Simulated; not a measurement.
`C=CC1(C)CO1` → `C=C(C=O)CC`  (isomerisation)

Isolated molecules relaxed with PBE0-D4/def2-TZVP; ΔE leaves out vibrations. CCSD(T)/CBS adds triple-zeta CCSD(T) − MP2 to the extrapolated MP2 energy (def2 sets, frozen cores). DFT in def2-TZVPP. B3LYP here is the variant with VWN-RPA as its local correlation; programs differ in this. One conformer a species, not always the lowest.

CCSD(T)/CBS gives -24.6 kcal/mol.

(1) Another level gave -24.8 kcal/mol. Which?
A. r2SCAN/def2-TZVPP
B. B3LYP-D4/def2-TZVPP
C. HF/def2-TZVPP
D. PBE0/def2-TZVPP

Largest T1 diagnostic among the species: 0.013.

Results:

(1) A. r2SCAN -24.8, B3LYP-D4 -27.4, PBE0 -23.4, HF/def2-TZVPP -29.0 kcal/mol.

From PBE to PBE0 (25 % exact exchange), in def2-TZVPP and without D4, ΔE moves by +0.9 kcal/mol. In def2-TZVPP, CCSD(T) changes the Hartree–Fock value by +3.9 kcal/mol (the triples alone add −0.2 kcal/mol) and MP2 changes it by +4.5 kcal/mol.

CCSD(T)/CBS has its own doubt, a few kJ/mol and more with outer-core shells, so smaller differences from it don't rank the levels.

Wall times of runs on species here (14 atoms): PBE0-D4/def2-TZVPP single point (2 runs), 3 to 3.3 s each; CCSD(T)/def2-TZVPP single point (2 runs), 7.9 to 15 min each. They ran on 4 threads of Arm Neoverse V2 or Intel Xeon Platinum 8375C. The hosts were shared, so the times are rough. The program was a development build.
